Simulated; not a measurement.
Which is lower?

Two relaxed structures of C3H5S (charge +1), closed shell (PBE0-D4/def2-TZVP; forces vanish, vibrations not checked).

A:

C1  (0.021, 0.228, -0.906)
C2  (-0.266, -0.012, 0.490)
C3  (1.024, -0.450, 0.010)
S4  (-1.230, 0.073, 1.778)
H5  (0.188, 1.260, -1.205)
H6  (-0.526, -0.372, -1.631)
H7  (1.182, -1.523, -0.077)
H8  (1.894, 0.109, 0.349)
H9  (-2.287, 0.687, 1.191)
(Å)

B:

C1  (0.161, 0.226, -1.363)
C2  (-0.163, -0.183, 1.047)
C3  (0.713, -0.370, -0.049)
S4  (-1.106, 0.030, 2.178)
H5  (0.016, 1.301, -1.271)
H6  (-0.779, -0.249, -1.640)
H7  (0.889, -1.453, -0.139)
H8  (1.677, 0.085, 0.228)
H9  (0.897, 0.033, -2.142)
(Å)

Basis: def2-TZVPP; cores frozen in the correlated methods. B3LYP uses VWN-RPA correlation.

Task: Which structure is lower at CCSD(T), and by how much? (To be estimated.)

Result: By the calculation: B, by 108.1 kJ/mol (electronic energy, against the other). By their contacts, A is C₃H₅S ([SH][C]1[CH2][CH2]1), total charge +1 and B is C₃H₅S ([CH3][CH2][C][S]), total charge +1.

All methods give the same order:

```
   method  E(B) − E(A) (kJ/mol)
   PBE-D4                 -79.7
r2SCAN-D4                 -85.2
  PBE0-D4                 -73.7
 B3LYP-D4                 -93.3
  wB97M-V                 -87.8
       HF                 -87.3
      MP2                -123.2
     CCSD                -101.6
  CCSD(T)                -108.1
```

T1 diagnostic: at most 0.018.

Labels in which every atom is bracketed show which atoms are joined, not bond orders.

For scale, one of the runs: CCSD(T)/def2-TZVPP, 205 basis functions, launched by `dft run in.yaml --threads 2 --pin off --events-out ev --progress --plain --max-ram 4352MiB`. The run took 84 s on 2 CPU threads of an Arm Neoverse V1 (shared host), with 2.6 GiB of host memory at its peak.
